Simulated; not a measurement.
Input (RPA@PBE/cc-pVTZ):

Input:
```yaml
crystal:
  periodic: [false, false, false]
  atoms:
    - {symbol: C, position_ang: [0.01091998, 0.21658882, 0.95978002]}
    - {symbol: C, position_ang: [-0.00015083, 0.23216616, -0.35161891]}
    - {symbol: F, position_ang: [0.00546660, -0.79615711, 1.78204925]}
    - {symbol: F, position_ang: [0.00746909, 1.34330003, -1.06320299]}
    - {symbol: F, position_ang: [-0.02011512, -0.84631291, -1.12428700]}
basis:
  gaussian:
    orbitals: cc-pVTZ
hamiltonian:
  xc: pbe
magnetization: {spin_polarized: true, initial_magnetization: 1}
correlation: {method: rpa, electrons: outside_noble_gas}
```

Output:

```
Functional definition: PBE
integrals: 0.17 GiB planned
950 factors; integrals over basis functions are off by at most 5.6e-4 eV
mean field: 0.56 GiB planned
mean field evaluation 1: about -10211.9699 eV, gradient 2.6e1 eV
mean field evaluation 2: about -10211.9624 eV, gradient 2.6e1 eV
mean field evaluation 4: about -10214.1289 eV, gradient 1.0e1 eV
mean field evaluation 8: about -10214.4139 eV, gradient 3.8e-1 eV
mean field evaluation 16: about -10214.4145 eV, gradient 2.2e-4 eV
mean field evaluation 32: about -10213.2135 eV, gradient 1.4e0 eV
mean field -10214.41445457 eV, -375.3728076268 hartree, gradient 3.2e-6 eV, S^2 0.757653; 6 other end points of the search recorded, 0 dependent functions left out
5 core orbitals not correlated
reference -10176.89361654 eV, -373.9939422615 hartree; 15, 14 occupied and 130, 131 virtual orbitals, 950 factors
Total energy: -10219.05910198 eV, -375.5434952708 hartree
```

It need not be the lowest isomer of its formula.
